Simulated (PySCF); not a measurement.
Consider acetic acid, `CC(=O)O` (C2H4O2). Atom numbers as in the mapped SMILES `[CH3:1][C:2](=[O:3])[OH:4]`.

Level of theory: ωB97X-D3(BJ)/ma-def2-TZVP single points in PySCF, grid level 2; every species was optimised with PBE0-D3(BJ)/def2-SVP. Thermal corrections: PBE0-D3(BJ)/def2-SVP frequencies, unscaled, ideal gas at 298.15 K and 1 bar, quasi-RRHO entropy.

What are the vertical and the adiabatic ionisation energy for forming the radical cation?

10.85 eV vertical and 10.51 eV adiabatic, the latter with zero-point energy.

Where does the unpaired spin of the relaxed radical cation sit?

O3 (carboxyl C=O oxygen) 0.91, C1 (carbon α to the carbonyl-type group) 0.08 (intrinsic atomic orbital populations).

What oxidation potential follows in dichloromethane (IEF-PCM), given that Fc+/Fc comes at 4.70 V absolute with this functional and basis?

In the gas phase ΔG of oxidation is 10.495 eV, and solvation is -24.5 kJ/mol for the parent and -253.6 kJ/mol for the product, so the absolute potential is 8.12 V, or 3.42 V against Fc+/Fc. Fc+/Fc in dichloromethane, 4.70 V, is ωB97X-D3(BJ)/ma-def2-TZVP on PBE0-D3(BJ)/def2-SVP structures with GFN2-xTB thermal terms. Benchmark calculations put it near 5.0 V in acetonitrile and DMSO, so it is about 0.3 V low, and the value against it can read up to that much too high. The solvent is electrostatics only, on gas-phase structures; the absolute scale refers to an electron at rest in vacuum.

How far is −ε(HOMO) from the vertical value by ΔSCF?

−ε(HOMO) = 10.75 eV, which is 0.10 eV below the ΔSCF value.

Cost: the PySCF run behind this (8 atoms in its input) needed 3 min (wall time) on one thread of Intel Xeon 6975P-C, with a peak memory of 0.61 GiB. The host was shared, so the time is rough.
